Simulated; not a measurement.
Diamond-structure Si, treated with HSE06 (PAW).

A relaxed, unreconstructed slab of the (111) face has 12 atoms, two equal faces of 12.812 Å² each and an energy of -7632.4539 eV. A bulk cell of 6 atoms with the same orientation and in-plane k mesh has -3817.7337 eV. Energies are extrapolated to zero smearing. The slab was run without spin polarisation and is metallic, with one half-filled dangling bond per surface atom; spin order or reconstruction could lower its energy.

Run with plane-wave cutoff 500 eV, 6×6×1 k mesh (along the axes of the cell as run), gaussian smearing 0.02 eV, scalar-relativistic PAW data made under PBE.

Worked out: γ = (E_slab − N E_bulk per atom)/2A = [-7632.4539 − 12 × (-3817.7337/6)]/(2 × 12.812) = 0.1176 eV/Å². With 16.022 J/m² per eV/Å² this is 1.88 J/m², or 1.51 eV per surface cell and face.

Note: the run warned that the count of filled bands differs between k points; the run warned that its SCF threshold was loose for the stress; the run warned that its exchange threshold was loose for the stress.
